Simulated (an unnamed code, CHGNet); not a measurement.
**1T (CdI2-type) ZrTe2: properties by level of theory**

| level (code) | equilibrium lattice constant a (Å) | lattice parameter c (Å) |
|---|---|---|
| CHGNet-r²SCAN (CHGNet) | [?] | 6.143 |
| LDA (unnamed code) | 3.841 | [?] |
| PBE (unnamed code) | [?] | [?] |
| PBEsol (unnamed code) | 3.872 | [?] |
| r²SCAN (unnamed code) | 4.024 | 6.957 |
| HSE06 (unnamed code) | [?] | [?] |

**Question.** Complete the blanks.

**Answer.** 
- CHGNet-r²SCAN (CHGNet), equilibrium lattice constant a (Å): 4.236
- LDA (unnamed code), lattice parameter c (Å): 6.494
- PBE (unnamed code), equilibrium lattice constant a (Å): 3.972
- PBE (unnamed code), lattice parameter c (Å): 7.051
- PBEsol (unnamed code), lattice parameter c (Å): 6.593
- HSE06 (unnamed code), equilibrium lattice constant a (Å): 3.986
- HSE06 (unnamed code), lattice parameter c (Å): 7.064

Caveats: the cell comes from a level without a dispersion term, which matters for the spacing of layers, chains or molecules (LDA, PBE, PBEsol, r²SCAN, HSE06); the relaxation could not lower the start's symmetry, so the cell can be a saddle point above a distorted one (CHGNet-r²SCAN, LDA, PBE, PBEsol, r²SCAN, HSE06). The unnamed code's density-functional and Hartree–Fock values are scalar-relativistic unless marked +SOC, with PAW data made under PBE.

The computed numbers hold no vibrational or temperature effects.
